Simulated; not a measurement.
Input file for the program: R-B3LYP/def2-TZVPPD on CF4 (SMILES FC(F)(F)F) with ghost functions, monomers drawn apart or pushed together. Files ending in .json are basis or fitting sets from the Basis Set Exchange.

Input:
```yaml
crystal:
  periodic: [false, false, false]
  atoms:
    - {symbol: F, position_ang: [-0.70530000, 1.00706946, 0.34583593]}
    - {symbol: C, position_ang: [-0.00977418, -0.00812218, -0.14827193]}
    - {symbol: F, position_ang: [-0.01404889, 0.05740400, -1.47300573]}
    - {symbol: F, position_ang: [1.23901705, 0.05469303, 0.29271550]}
    - {symbol: F, position_ang: [-0.55898065, -1.15088893, 0.23904282]}
basis:
  gaussian:
    orbitals: def2-TZVPPD.json
    ghost_atoms:
      - {symbol: H, position_ang: [-0.26028687, 0.25306931, 4.60823125]}
      - {symbol: H, position_ang: [0.33377190, -0.19332410, 4.64267718]}
hamiltonian:
  xc: {name: B3LYP}
scf: {lower_state_search: off}
```

The log:

```
WARN dft: RAYON_NUM_THREADS=1 ignored (pool sized by the plan → 1); use --threads N
Functional definition: B3LYP
these checks for a lower state are left out or cut short: stability, starts, cluster_reference, orbital_swaps, neighbouring_geometries, increment
integrals: 0.13 GiB planned
1066 factors; their error is unknown
mean field: 1.17 GiB planned
mean field evaluation 1: about -11906.9489 eV, gradient 5.1e1 eV
mean field evaluation 2: about -11902.8997 eV, gradient 7.6e1 eV
mean field evaluation 4: about -11910.1005 eV, gradient 9.5e-1 eV
mean field evaluation 8: about -11910.1244 eV, gradient 2.1e-2 eV
mean field -11910.12440884 eV, -437.6889990528 hartree, gradient 6.0e-6 eV, S^2 0.000000; 0 other end points of the search recorded, 0 dependent functions left out
reference -11910.12465003 eV, -437.6890079163 hartree; 21, 21 occupied and 210, 210 virtual orbitals, 1066 factors
Total energy: -11910.12465003 eV, -437.6890079163 hartree
Checks for a lower state left out: stability, starts, cluster_reference, orbital_swaps, neighbouring_geometries, increment
```

The calculation finished and met its thresholds.

Cost: around 2.1 core-seconds (rough).
